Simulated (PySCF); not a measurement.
Isomers of C4H7ClO, mass 106.019 u with the commonest isotopes. Theory: PBE0-D3(BJ)/def2-SVP geometry optimisation, gas phase (PySCF 2.14.0). One conformer each, none proved a minimum here; rigid rotors.

**Question.** Order these by dipole moment, smallest first.
A. `[CH3:1][CH2:2][CH2:3][C:4](=[O:5])[Cl:6]` with C1–C2–C3–C4 179°, C2–C3–C4–O5 -1°
B. `[CH3:1][O:2]/[C:3]([CH3:4])=[CH:5]\[Cl:6]` with C1–O2–C3–C4 -178°
C. `[Cl:1][CH2:2][CH:3]1[CH2:4][O:5][CH2:6]1` with Cl1–C2–C3–C4 -166°
D. `[CH3:1][O:2]/[C:3]([CH3:4])=[CH:5]/[Cl:6]` with C1–O2–C3–C4 180°
E. `[Cl:1][CH2:2][C@H:3]1[CH2:4][CH2:5][O:6]1` with Cl1–C2–C3–C4 71°
F. `[O:1]=[CH:2][CH2:3][CH2:4][CH2:5][Cl:6]` with O1–C2–C3–C4 -1°, C2–C3–C4–C5 -69°, C3–C4–C5–Cl6 -61° (4-chlorobutanal)
G. `[Cl:1][C@@H:2]1[CH2:3][CH2:4][O:5][CH2:6]1` with Cl1–C2–C3–C4 -105°, C2–C3–C4–O5 -35°, C3–C4–O5–C6 44°, C4–O5–C6–C2 -35°

**Answer.** B (1.00 D), G (1.22 D), E (1.40 D), C (1.64 D), D (1.88 D), F (2.13 D), A (2.82 D).

**Question.** Order these by radius of gyration √(Σ m r²/M), smallest first.
A. `[CH2:1]=[C:2]([Cl:3])[CH2:4][O:5][CH3:6]` with C1–C2–C4–O5 1°, C2–C4–O5–C6 -179°
B. `[Cl:1][C@@H:2]1[CH2:3][CH2:4][O:5][CH2:6]1` with Cl1–C2–C3–C4 -105°, C2–C3–C4–O5 -35°, C3–C4–O5–C6 44°, C4–O5–C6–C2 -35°
C. `[CH3:1][O:2]/[C:3]([CH3:4])=[CH:5]\[Cl:6]` with C1–O2–C3–C4 -178°
D. `[Cl:1][CH2:2][C@H:3]1[CH2:4][CH2:5][O:6]1` with Cl1–C2–C3–C4 71°
E. `[O:1]=[CH:2][CH2:3][CH2:4][CH2:5][Cl:6]` with O1–C2–C3–C4 -1°, C2–C3–C4–C5 -69°, C3–C4–C5–Cl6 -61° (4-chlorobutanal)
F. `[CH3:1][CH2:2][CH2:3][C:4](=[O:5])[Cl:6]` with C1–C2–C3–C4 179°, C2–C3–C4–O5 -1°
G. `[CH3:1][CH:2]([CH3:3])[C:4](=[O:5])[Cl:6]` with C1–C2–C4–O5 113°

**Answer.** B (1.713 Å), G (1.789 Å), C (1.840 Å), D (1.875 Å), E (1.920 Å), A (2.003 Å), F (2.066 Å).

**Question.** Order these by out-of-plane moment Σ m c² = (Ia + Ib − Ic)/2, largest first.
A. `[Cl:1][CH2:2][CH:3]1[CH2:4][O:5][CH2:6]1` with Cl1–C2–C3–C4 -166°
B. `[O:1]=[CH:2][CH2:3][CH2:4][CH2:5][Cl:6]` with O1–C2–C3–C4 -1°, C2–C3–C4–C5 -69°, C3–C4–C5–Cl6 -61°
C. `[Cl:1][C@@H:2]1[CH2:3][CH2:4][O:5][CH2:6]1` with Cl1–C2–C3–C4 -105°, C2–C3–C4–O5 -35°, C3–C4–O5–C6 44°, C4–O5–C6–C2 -35°
D. `[CH3:1][O:2]/[C:3]([CH3:4])=[CH:5]\[Cl:6]` with C1–O2–C3–C4 -178°
E. `[CH3:1][CH:2]([CH3:3])[C:4](=[O:5])[Cl:6]` with C1–C2–C4–O5 113°
F. `[Cl:1][CH2:2][C@H:3]1[CH2:4][CH2:5][O:6]1` with Cl1–C2–C3–C4 71°
G. `[CH3:1][CH2:2][CH2:3][C:4](=[O:5])[Cl:6]` with C1–C2–C3–C4 179°, C2–C3–C4–O5 -1°

**Answer.** B (43.68 u·Å²), C (21.73 u·Å²), E (19.64 u·Å²), F (13.64 u·Å²), A (13.06 u·Å²), G (4.69 u·Å²), D (3.21 u·Å²).

```tsv
SMILES	point group	Ia (u·Å²)	Ib (u·Å²)	Ic (u·Å²)	κ	μa (D)	μb (D)	μc (D)
CO/C(C)=C\Cl	–	123.17	238.81	355.55	-0.48	0.97	0.20	0.06
O=CCCCCl	C1	93.81	340.85	347.30	-0.99	0.61	2.00	0.40
CCCC(=O)Cl	near Cs	73.78	383.45	447.84	-0.93	2.33	1.60	0.00
Cl[C@@H]1CCOC1	C1	83.41	249.28	289.23	-0.87	0.45	0.82	0.79
CC(C)C(=O)Cl	C1	115.24	243.61	319.58	-0.65	2.06	1.73	0.70
CO/C(C)=C/Cl	Cs	94.90	303.45	391.93	-0.81	1.77	0.63	0.01
C=C(Cl)COC	Cs	72.52	356.07	422.18	-0.92	1.67	0.66	0.02
ClCC1COC1	C1	61.83	335.76	371.48	-0.96	0.04	1.56	0.51
ClC[C@H]1CCO1	C1	62.36	324.19	359.26	-0.95	0.98	0.90	0.42
```

Run times: 9 timed runs behind this (PBE0-D3(BJ)/def2-SVP geometry optimisation; inputs of 13 atoms) took 20 s to 3.2 min of wall time each (median 46 s), on one thread of various Arm Neoverse and Intel Xeon processors (where recorded). Some hosts were shared with other jobs, which can slow a run.
